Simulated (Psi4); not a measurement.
# UB3LYP/aug-cc-pVTZ run of NH (SMILES [NH]), part 2 of 2

Psi4 1.11. The steps go on from the part before.

### Step 3. The doublet cation: a single-point energy at UB3LYP/aug-cc-pVTZ

Contents of run.py:

```python
import psi4

psi4.set_memory(1600000000)
psi4.set_num_threads(1)
psi4.set_output_file('psi4.out', False)

mol = psi4.geometry("""
1 2
N      0.000000     0.000000     0.000000
H      0.000000     0.000000     1.036210
symmetry c1
no_reorient
no_com
""")

options = {'reference': 'uks', 'puream': True, 'e_convergence': 1e-09, 'd_convergence': 1e-08, 'scf_type': 'pk', 'dft_radial_points': 99, 'dft_spherical_points': 590, 'maxiter': 100}
psi4.set_options(options)

result, w = psi4.energy("b3lyp/aug-cc-pVTZ", molecule=mol, return_wfn=True)
psi4.oeprop(w, "QUADRUPOLE", "DIPOLE", "MAYER_INDICES", title="B3LYP")
print(f'b3lyp/aug-cc-pVTZ energy: {result:.10f} Eh')
```

Run with:

```bash
$ python run.py
```

psi4.out:

```text
Psi4 1.11 release

   => Loading Basis Set <=

    Name: AUG-CC-PVTZ
    Role: ORBITAL
    Keyword: BASIS

         ---------------------------------------------------------
                                   SCF
                              UKS Reference
                        1 Threads,   1525 MiB Core
         ---------------------------------------------------------

  ==> Geometry <==

    Molecular point group: c1
    Full point group: C_inf_v

    Geometry (in Angstrom), charge = 1, multiplicity = 2:

       Center              X                  Y                   Z               Mass
    ------------   -----------------  -----------------  -----------------  -----------------
         N            0.000000000000     0.000000000000     0.000000000000    14.003074004430
         H            0.000000000000     0.000000000000     1.036210000000     1.007825032230

  Running in c1 symmetry.

  Rotational constants: A = ************  B =     15.57815  C =     15.57815 [cm^-1]
  Rotational constants: A = ************  B = 467021.09731  C = 467021.09731 [MHz]
  Nuclear repulsion =    3.574797072687968

  Charge       = 1
  Multiplicity = 2
  Electrons    = 7
  Nalpha       = 4
  Nbeta        = 3

  ==> Algorithm <==

  SCF Algorithm Type is PK.
  DIIS enabled.
  MOM disabled.
  Fractional occupation disabled.
  Guess Type is SAD.
  Energy threshold   = 1.00e-09
  Density threshold  = 1.00e-08
  Integral threshold = 1.00e-12

  ==> Primary Basis <==

  Basis Set: AUG-CC-PVTZ
    Blend: AUG-CC-PVTZ
    Number of shells: 23
    Number of basis functions: 69
    Number of Cartesian functions: 80
    Spherical Harmonics?: true
    Max angular momentum: 3

  ==> DFT Potential <==

   => LibXC <=

    Version 7.1.2

   => Composite Functional: B3LYP <=

    B3LYP Hyb-GGA Exchange-Correlation Functional

    Deriv               =              1
    GGA                 =           TRUE
    Meta                =          FALSE

    Exchange Hybrid     =           TRUE
    MP2 Hybrid          =          FALSE

   => Exchange Functionals <=

    0.0800   Slater exchange
    0.7200         Becke 88

   => Exact (HF) Exchange <=

    0.2000               HF

   => Correlation Functionals <=

    0.1900   Vosko, Wilk & Nusair (VWN5_RPA)
    0.8100   Lee, Yang & Parr

   => LibXC Density Thresholds  <==

    XC_HYB_GGA_XC_B3LYP:  1.00E-15

   => Molecular Quadrature <=

    Radial Scheme          =       TREUTLER
    Pruning Scheme         =           NONE
    Nuclear Scheme         =       TREUTLER

    Blocking Scheme        =         OCTREE
    BS radius alpha        =              1
    Pruning alpha          =              1
    Radial Points          =             99
    Spherical Points       =            590
    Total Points           =         114720
    Total Blocks           =            922
    Max Points             =            256
    Max Functions          =             69
    Weights Tolerance      =       1.00E-15

  ==> Integral Setup <==

  Using in-core PK algorithm.
   Calculation information:
      Number of atoms:                   2
      Number of AO shells:              23
      Number of primitives:             41
      Number of atomic orbitals:        80
      Number of basis functions:        69

      Integral cutoff                 1.00e-12
      Number of threads:                 1

  Performing in-core PK
  Using 5834640 doubles for integral storage.
  We computed 38226 shell quartets total.
  Whereas there are 38226 unique shell quartets.

  ==> DiskJK: Disk-Based J/K Matrices <==

    J tasked:                  Yes
    K tasked:                  Yes
    wK tasked:                  No
    Memory [MiB]:              915
    Schwarz Cutoff:          1E-12

  Cached 100.0% of DFT collocation blocks in 0.224 [GiB].

  Minimum eigenvalue in the overlap matrix is 4.7567414192E-04.
  Reciprocal condition number of the overlap matrix is 9.6490825051E-05.
    Using symmetric orthogonalization.

  ==> Pre-Iterations <==

  SCF Guess: Superposition of Atomic Densities via on-the-fly atomic UHF (no occupation information).

   -------------------------
    Irrep   Nso     Nmo
   -------------------------
     A         69      69
   -------------------------
    Total      69      69
   -------------------------

  ==> Iterations <==

                        Total Energy        Delta E     RMS |[F,P]|

   @UKS iter SAD:   -54.72162173282045   -5.47216e+01   0.00000e+00
   @UKS iter   1:   -54.72802156565191   -6.39983e-03   2.09588e-03 DIIS/ADIIS
   @UKS iter   2:   -54.73859799620045   -1.05764e-02   1.13410e-03 DIIS/ADIIS
   @UKS iter   3:   -54.74098156323144   -2.38357e-03   2.21545e-04 DIIS/ADIIS
   @UKS iter   4:   -54.74108988828890   -1.08325e-04   3.25898e-05 DIIS
   @UKS iter   5:   -54.74109270470946   -2.81642e-06   7.21407e-06 DIIS
   @UKS iter   6:   -54.74109293438696   -2.29677e-07   1.63407e-06 DIIS
   @UKS iter   7:   -54.74109295177531   -1.73884e-08   1.76171e-07 DIIS
   @UKS iter   8:   -54.74109295199174   -2.16424e-10   1.07366e-08 DIIS
   @UKS iter   9:   -54.74109295199228   -5.40012e-13   6.33251e-10 DIIS
  Energy and wave function converged.

  ==> Post-Iterations <==

   Electrons on quadrature grid:
      Nalpha   =    4.0000000017 ; deviation = 1.663e-09
      Nbeta    =    3.0000000011 ; deviation = 1.057e-09
      Ntotal   =    7.0000000027 ; deviation = 2.720e-09

   @Spin Contamination Metric:   2.365812536E-03
   @S^2 Expected:                7.500000000E-01
   @S^2 Observed:                7.523658125E-01
   @S   Expected:                5.000000000E-01
   @S   Observed:                5.000000000E-01

    Orbital Energies [Eh]
    ---------------------

    Alpha Occupied:

       1A    -14.973863     2A     -1.306736     3A     -0.860825
       4A     -0.815702

    Alpha Virtual:

       5A     -0.665056     6A     -0.266726     7A     -0.145095
       8A     -0.132717     9A     -0.127816    10A     -0.100242
      11A     -0.050446    12A     -0.037104    13A     -0.035739
      14A      0.054902    15A      0.057500    16A      0.086732
      17A      0.149756    18A      0.180978    19A      0.182409
      20A      0.287113    21A      0.296971    22A      0.320731
      23A      0.350275    24A      0.497903    25A      0.498531
      26A      0.516866    27A      0.518981    28A      0.582455
      29A      0.811201    30A      0.813990    31A      0.815379
      32A      0.904226    33A      0.911021    34A      0.942791
      35A      0.943581    36A      1.136114    37A      1.155207
      38A      1.157229    39A      1.219044    40A      1.220857
      41A      1.505134    42A      1.549921    43A      1.595952
      44A      1.599665    45A      2.482981    46A      2.553928
      47A      2.580406    48A      3.129325    49A      3.206890
      50A      3.207615    51A      3.298834    52A      3.300420
      53A      3.779079    54A      3.996520    55A      3.996691
      56A      4.000096    57A      4.002388    58A      4.087004
      59A      4.088454    60A      4.113109    61A      4.260161
      62A      4.265491    63A      4.362677    64A      4.376659
      65A      5.086204    66A      5.088422    67A      5.155659
      68A      5.403209    69A     10.654560

    Beta Occupied:

       1A    -14.950529     2A     -1.242750     3A     -0.835548

    Beta Virtual:

       4A     -0.639189     5A     -0.572263     6A     -0.258740
       7A     -0.141867     8A     -0.126083     9A     -0.117610
      10A     -0.097988    11A     -0.048026    12A     -0.038116
      13A     -0.032145    14A      0.066563    15A      0.066861
      16A      0.090393    17A      0.153714    18A      0.183312
      19A      0.195388    20A      0.302865    21A      0.322050
      22A      0.326997    23A      0.358082    24A      0.499430
      25A      0.499637    26A      0.515964    27A      0.524186
      28A      0.588540    29A      0.817022    30A      0.823840
      31A      0.836116    32A      0.955289    33A      0.956316
      34A      0.963210    35A      0.963479    36A      1.144885
      37A      1.155995    38A      1.176050    39A      1.232876
      40A      1.233310    41A      1.521305    42A      1.563652
      43A      1.605336    44A      1.634087    45A      2.487188
      46A      2.594818    47A      2.646083    48A      3.141408
      49A      3.211251    50A      3.211281    51A      3.297855
      52A      3.319493    53A      3.798804    54A      3.997986
      55A      4.017143    56A      4.070552    57A      4.071450
      58A      4.116765    59A      4.192169    60A      4.197967
      61A      4.303793    62A      4.305800    63A      4.385713
      64A      4.439034    65A      5.093619    66A      5.131604
      67A      5.169594    68A      5.419976    69A     10.684228

    Final Occupation by Irrep:
              A
    DOCC [     3 ]
    SOCC [     1 ]
    NA   [     4 ]
    NB   [     3 ]

  @UKS Final Energy:   -54.74109295199228

   => Energetics <=

    Nuclear Repulsion Energy =              3.5747970726879683
    One-Electron Energy =                 -77.6895732767596314
    Two-Electron Energy =                  24.8595792630673174
    DFT Exchange-Correlation Energy =      -5.4858960109879318
    Empirical Dispersion Energy =           0.0000000000000000
    VV10 Nonlocal Energy =                  0.0000000000000000
    Total Energy =                        -54.7410929519922718

  UHF NO Occupations:
  HONO-2 :    2  A 1.9997862
  HONO-1 :    3  A 1.9990312
  HONO-0 :    4  A 1.0000000
  LUNO+0 :    5  A 0.0009688
  LUNO+1 :    6  A 0.0002138
  LUNO+2 :    7  A 0.0000008
  LUNO+3 :    8  A 0.0000000

Computation Completed

Properties will be evaluated at   0.000000,   0.000000,   0.000000 [a0]

Properties computed using the SCF density matrix

 Multipole Moments:

 ------------------------------------------------------------------------------------
     Multipole            Electronic (a.u.)      Nuclear  (a.u.)        Total (a.u.)
 ------------------------------------------------------------------------------------

 L = 1.  Multiply by 2.5417464519 to convert [e a0] to [Debye]
 Dipole X            :          0.0000000            0.0000000            0.0000000
 Dipole Y            :         -0.0000000            0.0000000           -0.0000000
 Dipole Z            :         -1.0507976            1.9581531            0.9073555
 Magnitude           :                                                    0.9073555

 ------------------------------------------------------------------------------------

	total time  =          3 seconds =       0.05 minutes

Properties will be evaluated at   0.000000,   0.000000,   0.000000 [a0]

Properties computed using the B3LYP density matrix

 Multipole Moments:

 ------------------------------------------------------------------------------------
     Multipole            Electronic (a.u.)      Nuclear  (a.u.)        Total (a.u.)
 ------------------------------------------------------------------------------------

 L = 1.  Multiply by 2.5417464519 to convert [e a0] to [Debye]
 Dipole X            :          0.0000000            0.0000000            0.0000000
 Dipole Y            :         -0.0000000            0.0000000           -0.0000000
 Dipole Z            :         -1.0507976            1.9581531            0.9073555
 Magnitude           :                                                    0.9073555

 L = 2.  Multiply by 1.3450342976 to convert [e a0^2] to [Debye ang]
 Quadrupole XX       :         -3.4100143            0.0000000           -3.4100143
 Quadrupole XY       :          0.1386081            0.0000000            0.1386081
 Quadrupole XZ       :         -0.0000000            0.0000000           -0.0000000
 Quadrupole YY       :         -2.6526341            0.0000000           -2.6526341
 Quadrupole YZ       :         -0.0000000            0.0000000           -0.0000000
 Quadrupole ZZ       :         -5.9252572            3.8343636           -2.0908936
 Traceless XX        :          0.5859542           -1.2781212           -0.6921670
 Traceless YY        :          1.3433344           -1.2781212            0.0652132
 Traceless ZZ        :         -1.9292887            2.5562424            0.6269537

 ------------------------------------------------------------------------------------

  Mayer Bond Indices:

  Total Bond Index:
  Irrep: 1 Size: 2 x 2

                 1                   2

    1     0.00000000000000     0.78581403853708
    2     0.78581403853708     0.00000000000000

  Alpha Contribution:
  Irrep: 1 Size: 2 x 2

                 1                   2

    1     0.00000000000000     0.40327824314419
    2     0.40327824314419     0.00000000000000

  Beta Contribution:
  Irrep: 1 Size: 2 x 2

                 1                   2

    1     0.00000000000000     0.38253579539288
    2     0.38253579539288     0.00000000000000

  Atomic Valences:

 #  #
 Irrep: 1
      1:    0.785814038537077
      2:    0.785814038537077
```

The script printed:

```text
b3lyp/aug-cc-pVTZ energy: -54.7410929520 Eh
```

Run time: 3.9 s. Hardware: 1 thread of Intel Xeon 6975P-C (Granite Rapids), shared host; peak memory 0.5 GiB.

### Step 4. Outcome

The summary covers parts 1 to 2.

At UB3LYP/aug-cc-pVTZ:

| quantity | value |
| --- | --- |
| triplet NH: total energy | -55.24521 Eh |
| triplet NH: dipole moment | 1.52 D |
| triplet NH: HOMO energy (highest over α and β) | -9.36 eV |
| triplet NH: LUMO energy (lowest over α and β) | -3.31 eV |
| triplet NH: ⟨S²⟩ | 2.006 |
| triplet NH: largest force on an atom | 0.150 eV/Å |
| doublet cation: total energy | -54.74109 Eh |
| doublet cation: HOMO energy (highest over α and β) | -22.20 eV |
| doublet cation: LUMO energy (lowest over α and β) | -18.10 eV |
| doublet cation: ⟨S²⟩ | 0.752 |
| vertical ionisation energy (to the doublet cation) | 13.718 eV |

Removing an electron at fixed nuclei costs 13.72 eV (1324 kJ/mol).
